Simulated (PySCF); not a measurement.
Geometries of 3 isomers of C4H7F, from PBE0-D3(BJ)/def2-SVP geometry optimisation, gas phase (PySCF). One conformer each, no zero-point energy, no frequencies.

Question: Which is lowest in electronic energy at this level?
A.
```xyz
12
angstrom
F      2.191    1.024   -0.124
C      1.453   -0.114    0.098
C      0.101   -0.005   -0.530
C     -1.063   -0.719    0.094
C     -0.979    0.775    0.159
H      1.357   -0.260    1.189
H      2.013   -0.971   -0.315
H      0.119    0.048   -1.624
H     -0.883   -1.283    1.015
H     -1.800   -1.178   -0.569
H     -0.736    1.236    1.121
H     -1.657    1.364   -0.463
```
B.
```xyz
12
angstrom
C      1.499    0.305    0.213
C      0.026    0.482    0.012
C     -0.855   -0.716    0.170
C     -0.468    1.682   -0.297
F     -1.774    1.898   -0.486
H      2.054    1.243    0.069
H      1.716   -0.066    1.229
H      1.904   -0.442   -0.491
H     -1.908   -0.472   -0.020
H     -0.552   -1.518   -0.524
H     -0.772   -1.131    1.189
H      0.130    2.589   -0.425
```
C.
```xyz
12
angstrom
C     -1.581   -0.334    0.128
C     -0.409    0.631   -0.029
C      0.890    0.053    0.435
C      1.925   -0.241   -0.348
F      1.917   -0.023   -1.665
H     -2.523    0.128   -0.204
H     -1.422   -1.247   -0.466
H     -1.712   -0.641    1.178
H     -0.313    0.940   -1.080
H     -0.617    1.549    0.549
H      1.012   -0.175    1.498
H      2.868   -0.673   -0.002
```

Answer: B. That is `CC(C)=CF`, 3.7 kcal/mol below the next.

```json
{"SMILES": "CC(C)=CF", "atoms numbered as above": "[CH3:1][C:2]([CH3:3])=[CH:4][F:5]", "E (Eh)": "-255.98904", "relative (kcal/mol)": "0.0", "relative (kJ/mol)": "0.0", "dipole (D)": "1.54"}
{"SMILES": "CC/C=C\\F", "atoms numbered as above": "[CH3:1][CH2:2]/[CH:3]=[CH:4]\\[F:5]", "E (Eh)": "-255.98314", "relative (kcal/mol)": "3.7", "relative (kJ/mol)": "15.5", "dipole (D)": "1.24"}
{"SMILES": "FCC1CC1", "atoms numbered as above": "[F:1][CH2:2][CH:3]1[CH2:4][CH2:5]1", "E (Eh)": "-255.97726", "relative (kcal/mol)": "7.4", "relative (kJ/mol)": "30.9", "dipole (D)": "1.77"}
```

As drawn, the lowest has a C=C bond outside aromatic rings, which the highest lacks; the highest has a three-membered ring, which the lowest lacks.

Run times: 3 timed runs behind this (PBE0-D3(BJ)/def2-SVP geometry optimisation; inputs of 12 atoms) took 18 to 32 s of wall time each, on one thread of Arm Neoverse V1 or Arm Neoverse V2 (where recorded). Some hosts were shared with other jobs, which can slow a run.
